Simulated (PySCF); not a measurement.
Geometries of 2 isomers of C5H8N (doublet state), from PBE0-D3(BJ)/def2-SVP geometry optimisation, gas phase (PySCF). One conformer each, no zero-point energy, no frequencies.

Question: Which isomer lies lower at this level?
A.
```xyz
14
angstrom
C     -0.666   -1.411    0.251
C      0.105   -0.277   -0.324
C      1.574   -0.191   -0.112
C     -0.640    0.991   -0.642
C     -0.908    1.779    0.565
N     -1.090    2.356    1.553
H     -0.890   -1.247    1.326
H     -1.635   -1.548   -0.254
H     -0.104   -2.356    0.185
H      1.818    0.190    0.901
H      2.055    0.494   -0.829
H      2.053   -1.178   -0.202
H     -1.608    0.772   -1.124
H     -0.066    1.625   -1.338
```
B.
```xyz
14
angstrom
C     -1.018    1.108    0.623
C     -0.353    0.306   -0.443
C     -0.851   -1.134   -0.481
C      1.192    0.362   -0.310
C      1.680   -0.244    0.924
N      2.042   -0.736    1.907
H     -1.369    0.629    1.541
H     -1.020    2.200    0.578
H     -0.564    0.780   -1.419
H     -0.380   -1.701   -1.299
H     -1.940   -1.164   -0.628
H     -0.623   -1.653    0.464
H      1.540    1.407   -0.341
H      1.664   -0.160   -1.159
```

Answer: A. That is `C[C](C)CC#N` [radical], 7.3 kcal/mol below the other.

| SMILES | atoms numbered as above | E (Eh) | relative (kcal/mol) | relative (kJ/mol) | dipole (D) | ⟨S²⟩ |
| --- | --- | --- | --- | --- | --- | --- |
| C[C](C)CC#N | [CH3:1][C:2]([CH3:3])[CH2:4][C:5]#[N:6] | -249.55765 | 0.0 | 0.0 | 3.63 | 0.755 |
| [CH2][C@H](C)CC#N | [CH2:1][C@H:2]([CH3:3])[CH2:4][C:5]#[N:6] | -249.54599 | 7.3 | 30.6 | 3.81 | 0.755 |

Timing: of two timed runs behind this (PBE0-D3(BJ)/def2-SVP geometry optimisation; inputs of 14 atoms), the shorter took 41 s of wall time and the longer 88 s, on one thread (processor not recorded).
